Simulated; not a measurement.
in.yaml

```yaml
crystal:
  periodic: [false, false, false]
  atoms:
    - {symbol: C, position_ang: [0.000000, -0.288968, 3.571874]}
    - {symbol: Ga, position_ang: [0.000000, -0.313391, 1.654911]}
    - {symbol: Si, position_ang: [0.000000, -0.461671, -2.716574]}
    - {symbol: H, position_ang: [0.000000, 1.064030, -2.510211]}
basis:
  gaussian: {orbitals: STO-3G}
magnetization: {spin_polarized: false, initial_magnetization: 2}
correlation: {method: mp2, frozen_orbitals: {C: 20}}
output: {forces: true}
```

```sh
$ dft run in.yaml --threads 1 --pin off --events-out ev --progress --plain --max-ram 2393MiB
```

Question: What does the program do with this input?

Answer: Refused. The input was made wrong on purpose (wrong frozen-orbital counts), so the run isn't a sound calculation of what was asked.
```
Error: "frozen_orbitals" has no count for Ga
```

Cost: the MP2/STO-3G run behind this (4 atoms in its input) lasted 0.03 s of wall time on one thread of Arm Neoverse V2. The host was shared, and the program was a development build.
